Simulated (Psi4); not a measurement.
# One shape, several levels: doublet [SOF2]+

Aim: a comparison of 5 runs (U-revPBE/aug-cc-pVDZ, UB3LYP/aug-cc-pVDZ, UBHLYP/aug-cc-pVDZ, UM06-L/aug-cc-pVDZ, UTPSS/aug-cc-pVDZ) of doublet [SOF2]+. 

The results are computed with Psi4 1.11.

2 further runs of the same task are left out: 2 set aside as unsound or not needed.

## Step 1: The structure to begin with

The species is [SOF2]+ (4 atoms), meant as a doublet with charge +1. As SMILES of the parent species, `O=S(F)F`. The shape is that of a PBE0-D4/def2-TZVP optimisation. That shape belongs to the parent species and isn't relaxed for this state.

Bond lengths: O1–S2 1.419 Å, S2–F3 1.588 Å, S2–F4 1.588 Å. Angles: O1–S2–F3 106.5°, O1–S2–F4 106.4°, F3–S2–F4 93.0°.

## Step 2: Energy and gradient at U-revPBE/aug-cc-pVDZ (run 1)

File job.json:

```json
{
 "schema_name": "qcschema_input",
 "schema_version": 1,
 "molecule": {
  "schema_name": "qcschema_molecule",
  "schema_version": 2,
  "symbols": ["O", "S", "F", "F"],
  "geometry": [1.76198064, 0.12585576, -1.92336325, -0.28591556, -0.80540127, -0.46430571, -2.12480805, 1.51971775, 0.00075589, 0.64874298, -0.84017224, 2.38691307],
  "molecular_charge": 1,
  "molecular_multiplicity": 2,
  "fix_symmetry": "c1"
 },
 "driver": "gradient",
 "model": {
  "method": "revpbe",
  "basis": "aug-cc-pVDZ"
 },
 "keywords": {
  "reference": "uks",
  "puream": true,
  "e_convergence": 1e-09,
  "d_convergence": 1e-08,
  "scf_type": "pk",
  "dft_radial_points": 99,
  "dft_spherical_points": 590,
  "maxiter": 200
 }
}
```

On the command line:

```bash
$ psi4 --qcschema job.json -n 1 --memory 1600MB
```

stdout:

```text
[...]
  Running in c1 symmetry.
[...]
  Nuclear repulsion =  193.929517276310037
[...]
  Multiplicity = 2
[...]
  Nalpha       = 21
  Nbeta        = 20
[...]
    Number of basis functions: 96
[...]
   @UKS iter   1:  -672.23088944847132    8.35857e-01   8.28576e-03 ADIIS/DIIS
[...]
   @UKS iter  14:  -672.49947425366940   -9.20863e-12   9.80035e-09 DIIS
[...]
   @S^2 Observed:                7.540363116E-01
[...]
    Orbital Energies [Eh]
    ---------------------
    Alpha Occupied:
       1A    -88.669694     2A    -24.656144     3A    -24.656132
       4A    -19.199376     5A     -8.242321     6A     -6.258991
       7A     -6.258831     8A     -6.254440     9A     -1.509933
      10A     -1.443785    11A     -1.370823    12A     -0.980448
      13A     -0.844173    14A     -0.822875    15A     -0.789571
      16A     -0.725117    17A     -0.710647    18A     -0.680274
      19A     -0.676313    20A     -0.651272    21A     -0.640700
    Alpha Virtual:
      22A     -0.388799    23A     -0.343830    24A     -0.262869
      25A     -0.179825    26A     -0.133822    27A     -0.128636
[...]
  @UKS Final Energy:  -672.49947425366940
   => Energetics <=
    Nuclear Repulsion Energy =            193.9295172763100368
    One-Electron Energy =               -1302.4820856542269212
    Two-Electron Energy =                 490.7050151209444948
    DFT Exchange-Correlation Energy =     -54.6519209966969726
    Empirical Dispersion Energy =           0.0000000000000000
    VV10 Nonlocal Energy =                  0.0000000000000000
    Total Energy =                       -672.4994742536694048
[...]
 Multipole Moments:
 ------------------------------------------------------------------------------------
     Multipole            Electronic (a.u.)      Nuclear  (a.u.)        Total (a.u.)
 ------------------------------------------------------------------------------------
 L = 1.  Multiply by 2.5417464519 to convert [e a0] to [Debye]
 Dipole X            :         -0.8372996            0.6345250           -0.2027746
 Dipole Y            :         -0.1485612           -0.4738255           -0.6223868
 Dipole Z            :          0.8261319           -1.2061231           -0.3799912
 Magnitude           :                                                    0.7568858
[...]
  -Total Gradient:
     Atom            X                  Y                   Z
    ------   -----------------  -----------------  -----------------
       1       -0.079269988995    -0.018893054866     0.073455097513
       2        0.053623761001     0.006053194260    -0.056361330266
       3        0.027607168696    -0.006128523393     0.004199951014
       4       -0.001954049177     0.019034847408    -0.021234036837
[...]
```

The result, in JSON:

```text
{
 "driver": "gradient",
 "model": {
  "method": "revpbe",
  "basis": "aug-cc-pVDZ"
 },
 "success": true,
 "return_result": [-0.07926998899538445, -0.018893054865994963, 0.07345509751308332, 0.05362376100105398, 0.006053194260279171, -0.056361330266277744, 0.027607168695522988, -0.006128523392956359, 0.004199951014429888, -0.0019540491769585167, 0.019034847408482037, -0.021234036836639436],
 "properties": {
  "calcinfo_nbasis": 96,
  "calcinfo_nmo": 96,
  "calcinfo_nalpha": 21,
  "calcinfo_nbeta": 20,
  "calcinfo_natom": 4,
  "nuclear_repulsion_energy": 193.92951727631004,
  "return_energy": -672.4994742536694,
  "return_gradient": [-0.07926998899538445, -0.018893054865994963, 0.07345509751308332, 0.05362376100105398, 0.006053194260279171, -0.056361330266277744, 0.027607168695522988, -0.006128523392956359, 0.004199951014429888, -0.0019540491769585167, 0.019034847408482037, -0.021234036836639436],
  "scf_one_electron_energy": -1302.482085654227,
  "scf_two_electron_energy": 490.7050151209445,
  "scf_xc_energy": -54.65192099669697,
  "scf_dipole_moment": [-0.20277461022121768, -0.6223867502383436, -0.3799912114341062],
  "scf_total_energy": -672.4994742536694,
  "scf_total_gradient": [-0.07926998899538445, -0.018893054865994963, 0.07345509751308332, 0.05362376100105398, 0.006053194260279171, -0.056361330266277744, 0.027607168695522988, -0.006128523392956359, 0.004199951014429888, -0.0019540491769585167, 0.019034847408482037, -0.021234036836639436],
  "scf_iterations": 14
 }
}
```

Run time: 36 s. Hardware: 1 thread of Intel Xeon Platinum 8375C at 2.90GHz (Ice Lake), shared host; peak memory 0.76 GiB.

## Step 3: The energy at UB3LYP/aug-cc-pVDZ (run 2)

File input.inp:

```
memory 1600 MB

molecule {
  1 2
  O
  S 1 R2
  F 2 R3 1 A3
  F 2 R4 1 A4 3 D4

  R2 = 1.418942
  R3 = 1.587883
  A3 = 106.45498
  R4 = 1.587906
  A4 = 106.44924
  D4 = -98.30188
  symmetry c1
  no_reorient
  no_com
}

set globals {
  reference            uks
  puream               true
  e_convergence        1e-09
  d_convergence        1e-08
  scf_type             pk
  dft_radial_points    99
  dft_spherical_points 590
  maxiter              200
}

e_tot, wfn = energy('b3lyp/aug-cc-pVDZ', return_wfn=True)
oeprop(wfn, 'DIPOLE', 'WIBERG_LOWDIN_INDICES', 'MAYER_INDICES')
```

On the command line:

```bash
$ psi4 input.inp input.out -n 1
```

input.out:

```text
[...]
  Running in c1 symmetry.
[...]
  Nuclear repulsion =  193.929513181049799
[...]
  Multiplicity = 2
[...]
  Nalpha       = 21
  Nbeta        = 20
[...]
    Number of basis functions: 96
[...]
   @UKS iter   1:  -672.37291254028992    8.05621e-01   8.29996e-03 DIIS/ADIIS
[...]
   @UKS iter  16:  -672.64952658179539   -1.02318e-12   6.33279e-09 DIIS
[...]
   @S^2 Observed:                7.596313677E-01
[...]
    Orbital Energies [Eh]
    ---------------------
    Alpha Occupied:
       1A    -89.492118     2A    -25.073733     3A    -25.073722
       4A    -19.586199     5A     -8.524354     6A     -6.487550
       7A     -6.487411     8A     -6.483546     9A     -1.617539
      10A     -1.549212    11A     -1.478826    12A     -1.056097
      13A     -0.908628    14A     -0.892780    15A     -0.861815
      16A     -0.797153    17A     -0.780041    18A     -0.748371
      19A     -0.747729    20A     -0.719088    21A     -0.698090
    Alpha Virtual:
      22A     -0.363904    23A     -0.316921    24A     -0.235726
      25A     -0.167845    26A     -0.120439    27A     -0.116817
[...]
  @UKS Final Energy:  -672.64952658179539
   => Energetics <=
    Nuclear Repulsion Energy =            193.9295131810497992
    One-Electron Energy =               -1302.3698094061119264
    Two-Electron Energy =                 480.0322905179760937
    DFT Exchange-Correlation Energy =     -44.2415208747094439
    Empirical Dispersion Energy =           0.0000000000000000
    VV10 Nonlocal Energy =                  0.0000000000000000
    Total Energy =                       -672.6495265817954987
[...]
 Multipole Moments:
 ------------------------------------------------------------------------------------
     Multipole            Electronic (a.u.)      Nuclear  (a.u.)        Total (a.u.)
 ------------------------------------------------------------------------------------
 L = 1.  Multiply by 2.5417464519 to convert [e a0] to [Debye]
 Dipole X            :         -0.1835484            0.8036247            0.6200763
 Dipole Y            :         -0.1587495            0.6948361            0.5360866
 Dipole Z            :          1.0985468           -0.9763481            0.1221986
 Magnitude           :                                                    0.8287436
[...]
```

Wall time 27 s (1 thread of Intel Xeon Platinum 8375C at 2.90GHz (Ice Lake), shared host); peak memory 0.76 GiB.

Runs 3 to 4 aren't shown in full; the table further down has their settings and results.

## Step 4: A single-point energy at UTPSS/aug-cc-pVDZ (run 5)

File job.in:

```
memory 1600 MB

molecule system {
  1 2
  O      1.76198064     0.12585576    -1.92336325
  S     -0.28591556    -0.80540127    -0.46430571
  F     -2.12480805     1.51971775     0.00075589
  F      0.64874298    -0.84017224     2.38691307
  units bohr
  symmetry c1
  no_reorient
  no_com
}

set {
  reference uks
  puream true
  e_convergence 1e-09
  d_convergence 1e-08
  scf_type pk
  dft_radial_points 99
  dft_spherical_points 590
  maxiter 200
}

result, w = energy("tpss/aug-cc-pVDZ", return_wfn=True)
```

On the command line:

```bash
$ psi4 -i job.in -o job.out -n 1
```

job.out:

```text
[...]
  Running in c1 symmetry.
[...]
  Nuclear repulsion =  193.929517276310008
[...]
  Multiplicity = 2
[...]
  Nalpha       = 21
  Nbeta        = 20
[...]
    Number of basis functions: 96
[...]
   @UKS iter   1:  -672.42546744853541    8.28862e-01   8.40051e-03 DIIS/ADIIS
[...]
   @UKS iter  14:  -672.70102416483030   -6.36646e-12   8.58522e-09 DIIS
[...]
   @S^2 Observed:                7.557418429E-01
[...]
    Orbital Energies [Eh]
    ---------------------
    Alpha Occupied:
       1A    -88.968433     2A    -24.797280     3A    -24.797269
       4A    -19.326419     5A     -8.307397     6A     -6.288137
       7A     -6.288130     8A     -6.283443     9A     -1.532032
      10A     -1.467769    11A     -1.392991    12A     -0.991619
      13A     -0.850424    14A     -0.832163    15A     -0.798718
      16A     -0.733130    17A     -0.718005    18A     -0.686911
      19A     -0.684821    20A     -0.658648    21A     -0.648759
    Alpha Virtual:
      22A     -0.387374    23A     -0.341154    24A     -0.259638
      25A     -0.171417    26A     -0.125510    27A     -0.120225
[...]
  @UKS Final Energy:  -672.70102416483030
   => Energetics <=
    Nuclear Repulsion Energy =            193.9295172763100084
    One-Electron Energy =               -1302.5619191279429288
    Two-Electron Energy =                 490.8088050174534374
    DFT Exchange-Correlation Energy =     -54.8774273306507894
    Empirical Dispersion Energy =           0.0000000000000000
    VV10 Nonlocal Energy =                  0.0000000000000000
    Total Energy =                       -672.7010241648303008
[...]
 Multipole Moments:
 ------------------------------------------------------------------------------------
     Multipole            Electronic (a.u.)      Nuclear  (a.u.)        Total (a.u.)
 ------------------------------------------------------------------------------------
 L = 1.  Multiply by 2.5417464519 to convert [e a0] to [Debye]
 Dipole X            :          3.4683471           -3.7633895           -0.2950424
 Dipole Y            :          5.0137246           -5.7636646           -0.7499401
 Dipole Z            :          0.9278637           -1.3267767           -0.3989130
 Magnitude           :                                                    0.8992173
[...]
```

Wall time 69 s (1 thread of Intel Xeon Platinum 8375C at 2.90GHz (Ice Lake), shared host); peak memory 0.94 GiB.

## Step 5: The series

```
run                 level      task               properties  energy (Eh)  HOMO energy (eV)  LUMO energy (eV)   ⟨S²⟩  wall time
  1  U-revPBE/aug-cc-pVDZ  gradient                        –  -672.499474            -17.43            -16.07  0.754       36 s
  2    UB3LYP/aug-cc-pVDZ    energy  (dipole, wiberg, mayer)  -672.649527            -19.00            -15.45  0.760       27 s
  3    UBHLYP/aug-cc-pVDZ  gradient                        –  -672.515203            -20.90            -13.70  0.772       43 s
  4    UM06-L/aug-cc-pVDZ    energy                        –  -672.609291            -17.87            -16.04  0.758       53 s
  5     UTPSS/aug-cc-pVDZ    energy                        –  -672.701024            -17.65            -16.03  0.756       69 s
```

## Step 6: What came out

| quantity | value |
| --- | --- |
| run 5: total energy | -672.70102 Eh |
| run 5: HOMO energy (highest over α and β) | -17.65 eV |
| run 5: LUMO energy (lowest over α and β) | -16.03 eV |
| run 5: ⟨S²⟩ | 0.756 |

Totals of different functionals can't be ranked against each other. All runs together took 3.8 min, the longest 69 s.
